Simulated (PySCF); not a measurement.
# Which is lower?

The two ends of one reaction step of CH₅NO₂S, closed shell (PBE0-D4/def2-TZVP).

A:

H1  (-1.040, 0.402, 0.529)
O2  (-0.190, 0.479, 1.046)
C3  (0.791, 0.064, 0.266)
S4  (2.380, 0.150, 1.029)
N5  (0.598, -0.357, -0.919)
H6  (-1.230, -0.188, -1.212)
O7  (-2.065, 0.107, -0.780)
H8  (1.939, 0.661, 2.188)
H9  (1.449, -0.631, -1.391)
H10  (-2.644, -0.657, -0.753)
(Å)

B:

| atom | x (Å) | y (Å) | z (Å) |
| --- | --- | --- | --- |
| H1 | -1.7741 | 0.2105 | 0.0701 |
| O2 | -0.2162 | 0.2874 | 1.1648 |
| C3 | 0.7404 | 0.0987 | 0.4397 |
| S4 | 2.4234 | 0.1502 | 1.0515 |
| N5 | 0.6597 | -0.1717 | -0.8712 |
| H6 | -0.2696 | -0.2054 | -1.2819 |
| O7 | -2.1720 | 0.0653 | -0.8069 |
| H8 | 2.0314 | 0.4526 | 2.2964 |
| H9 | 1.4797 | -0.2817 | -1.4380 |
| H10 | -2.8514 | -0.5999 | -0.6819 |

Computed with PySCF 2.14 with density fitting (its default auxiliary sets; JK sets also for MP2 and CCSD(T)) (basis: def2-TZVPP); correlated methods freeze the cores. B3LYP uses VWN-RPA correlation.

Task: Which structure is lower at CCSD(T), and by how much? (Judge from chemistry; the value comes from the calculation.)

Result: Computed: B, by 0.510 eV (electronic energy, against the other). By their contacts, A is a complex of CH₃NOS ([NH][C]([OH])[SH]) + H₂O and B is a complex of CH₃NOS ([NH2][C]([O])[SH]) + H₂O.

All methods give the same order:

```json
{"method": "SPW92", "E(B) − E(A) (eV)": "-0.436"}
{"method": "PBE-D4", "E(B) − E(A) (eV)": "-0.538"}
{"method": "r2SCAN-D4", "E(B) − E(A) (eV)": "-0.567"}
{"method": "PBE0-D4", "E(B) − E(A) (eV)": "-0.549"}
{"method": "B3LYP-D4", "E(B) − E(A) (eV)": "-0.577"}
{"method": "BHLYP-D4", "E(B) − E(A) (eV)": "-0.594"}
{"method": "wB97M-V", "E(B) − E(A) (eV)": "-0.541"}
{"method": "HF", "E(B) − E(A) (eV)": "-0.683"}
{"method": "MP2", "E(B) − E(A) (eV)": "-0.530"}
{"method": "CCSD", "E(B) − E(A) (eV)": "-0.530"}
{"method": "CCSD(T)", "E(B) − E(A) (eV)": "-0.510"}
```

The T1 diagnostic stays at or below 0.015.

Labels in which every atom is bracketed show which atoms are joined, not bond orders.

For scale, one of the runs: CCSD(T)/def2-TZVPP, 236 basis functions, launched by `OMP_NUM_THREADS=4 python run.py`. The run took 19 min on 4 CPU threads of an Arm Neoverse V2 (shared host), with 5.2 GiB of host memory at its peak.
